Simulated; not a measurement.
Reactions of `N#CCCC#N`.

Computed with an electronic-structure code on PBE0-D4/def2-TZVP structures; ΔE is electronic, products minus reactants. CBS: MP2 limit from def2 TZ/QZ plus the TZ coupled-cluster correction, frozen cores. This one scheme is used for every species, atoms too. Functionals use def2-TZVPP. No spin–orbit coupling; open shells (•) take unrestricted orbitals. Spin–orbit coupling would lower the free atoms: a little for C. One conformer a species, not always the lowest.

| reaction | ωB97M-V (eV) | ωB97X-V (eV) | HF/CBS(def2) (eV) | CCSD(T)/CBS(def2) (eV) |
| --- | --- | --- | --- | --- |
| `N#CCCC#N` + H₂ → `C#N` + `CCC#N` | -0.41 | -0.40 | -0.56 | -0.42 |
| `N#CCCC#N` + `OC(O)O` → `N#COC(O)O` + `CCC#N` | 0.63 | 0.60 | 0.69 | 0.72 |
| `N#CCCC#N` + CH₃OH → `COCCC#N` + `C#N` | 0.57 | 0.56 | 0.62 | 0.58 |
| `N#CCCC#N` → `c1ccnnc1` | 0.59 | 0.51 | 1.09 | 0.67 |
| `N#CCCC#N` → `c1cncnc1` | -0.42 | -0.48 | -0.09 | -0.31 |
| `N#CCCC#N` → 4 C• + 4 H• + 2 N• | 48.06 | 47.94 | 33.04 | 47.69 |
| `N#CCCC#N` + `CC` → `CCCC#N` + `CC#N` | -0.19 | -0.19 | -0.19 | -0.19 |
| `N#CCCC#N` → `N#CCC#N` + `[CH2]` (triplet) | 4.82 | 4.91 | 3.32 | 4.79 |
| `N#CCCC#N` + H₂O → `N#CCCO` + `C#N` | 0.69 | 0.68 | 0.65 | 0.74 |
| `N#CCCC#N` + `C=N` → `C=NC#N` + `CCC#N` | 0.23 | 0.20 | 0.23 | 0.26 |

Largest T1 diagnostic: 0.016, for `C=NC#N`.

Wall times of runs on species here (2 to 13 atoms): PBE0-D4/def2-TZVPP single point (19 runs), 0.05 to 2.7 s each; PBE0-D4/def2-TZVP vibrational analysis (18 runs), 0.15 s to 2.4 min each. They ran on 2 to 4 threads of various AMD EPYC, Arm Neoverse and Intel Xeon processors (where recorded). Some hosts were shared, and the program was a development build.
